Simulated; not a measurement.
Input:

Input:
```yaml
crystal:
  periodic: [false, false, false]
  atoms:
    - {symbol: N, position_ang: [0.00073453, -0.00649234, 0.32080948]}
    - {symbol: O, position_ang: [0.02743334, 1.09989995, -0.11821611]}
    - {symbol: O, position_ang: [-0.02807606, -1.09421916, -0.16249219]}
basis:
  gaussian:
    orbitals: def2-TZVP
hamiltonian:
  xc: {name: PBE}
magnetization: {spin_polarized: true, initial_magnetization: 1}
relax: {f_tol: 0.003, max_steps: 100}
```

What final total energy does it print?

-204.98177 Eh (PBE/def2-TZVP). The basis has 93 functions.
